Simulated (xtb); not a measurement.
xtb input (GFN2-xTB):

```bash
xtb mol.xyz --gfn 2 --sp --chrg 0 --uhf 1
```
mol.xyz:
```
6

C     -0.12819188    -1.79855064    -0.02279421
C      0.14036256    -0.52663028    -0.01391446
C      0.04067635     0.80462693     0.01087614
H     -1.15297079    -2.16660009     0.01318024
H      0.65584793    -2.54974214    -0.06640254
N      0.02572010     1.97709517     0.02974534
```

End of the output:

```
         :::::::::::::::::::::::::::::::::::::::::::::::::::::
         ::                     SUMMARY                     ::
         :::::::::::::::::::::::::::::::::::::::::::::::::::::
         :: total energy             -10.205745135814 Eh    ::
         :: gradient norm              0.017585061228 Eh/a0 ::
         :: HOMO-LUMO gap              1.917324661591 eV    ::
         ::.................................................::
         :: SCC energy               -10.431326158113 Eh    ::
         :: -> isotropic ES            0.008839909401 Eh    ::
         :: -> anisotropic ES          0.001312541227 Eh    ::
         :: -> anisotropic XC          0.022745144742 Eh    ::
         :: -> dispersion             -0.002318826134 Eh    ::
         :: repulsion energy           0.225581022299 Eh    ::
         :: add. restraining           0.000000000000 Eh    ::
         :: total charge               0.000000000000 e     ::
         :::::::::::::::::::::::::::::::::::::::::::::::::::::

           -------------------------------------------------
          |                Property Printout                |
           -------------------------------------------------

    * Orbital Energies and Occupations

         #    Occupation            Energy/Eh            Energy/eV
      -------------------------------------------------------------
         1        2.0000           -0.6532958             -17.7771
         2        2.0000           -0.6419133             -17.4674
         3        2.0000           -0.6045646             -16.4510
         4        2.0000           -0.5364183             -14.5967
         5        2.0000           -0.5300184             -14.4225
         6        2.0000           -0.5024109             -13.6713
         7        2.0000           -0.4843886             -13.1809
         8        2.0000           -0.4407091             -11.9923
         9        2.0000           -0.4284183             -11.6579
        10        1.0000           -0.3598267              -9.7914 (HOMO)
        11                         -0.2893664              -7.8741 (LUMO)
        12                         -0.1584337              -4.3112
        13                         -0.1202641              -3.2726
Note: The following floating-point exceptions are signalling: IEEE_DENORMAL
normal termination of xtb
        14                          0.0709786               1.9314
        15                          0.1965758               5.3491
        16                          0.2777183               7.5571
        17                          0.7159577              19.4822
        18                          1.2559091              34.1750
      -------------------------------------------------------------
                  HL-Gap            0.0704604 Eh            1.9173 eV
             Fermi-level           -0.3593595 Eh           -9.7787 eV

     #   Z          covCN         q      C6AA      α(0)
     1   6 C        2.831    -0.063    29.547     8.907
     2   6 C        1.962    -0.005    31.195     9.020
     3   6 C        1.892     0.115    28.268     8.587
     4   1 H        0.925     0.089     1.886     2.148
     5   1 H        0.925     0.087     1.904     2.158
     6   7 N        0.912    -0.225    25.912     7.362

 Mol. C6AA /au·bohr⁶  :        583.483585
 Mol. C8AA /au·bohr⁸  :      14694.947257
 Mol. α(0) /au        :         38.181197

Wiberg/Mayer (AO) data.
largest (>0.10) Wiberg bond orders for each atom

 ---------------------------------------------------------------------------
     #   Z sym  total        # sym  WBO       # sym  WBO       # sym  WBO
 ---------------------------------------------------------------------------
     1   6 C    3.991 --     2 C    1.977     5 H    0.928     4 H    0.908
                             6 N    0.166
     2   6 C    3.675 --     1 C    1.977     3 C    1.421     6 N    0.203
     3   6 C    3.962 --     6 N    2.502     2 C    1.421
     4   1 H    0.988 --     1 C    0.908
     5   1 H    0.990 --     1 C    0.928
     6   7 N    2.906 --     3 C    2.502     2 C    0.203     1 C    0.166
 ---------------------------------------------------------------------------

Topologies differ in total number of bonds
Writing topology from bond orders to xtbtopo.mol

molecular dipole:
                 x           y           z       tot (Debye)
 q only:       -0.074      -1.234      -0.016
   full:       -0.086      -1.745      -0.024       4.441
molecular quadrupole (traceless):
                xx          xy          yy          xz          yz          zz
 q only:        0.591       0.294      -0.351      -0.029      -0.014      -0.240
  q+dip:        0.962       0.555       0.425      -0.087       0.006      -1.388
   full:        1.994       0.484      -2.576      -0.050      -0.069       0.582

           -------------------------------------------------
          | TOTAL ENERGY              -10.205745135814 Eh   |
          | GRADIENT NORM               0.017585061228 Eh/α |
          | HOMO-LUMO GAP               1.917324661591 eV   |
           -------------------------------------------------

------------------------------------------------------------------------
------------------------------------------------------------------------
 total:
 SCF:
```
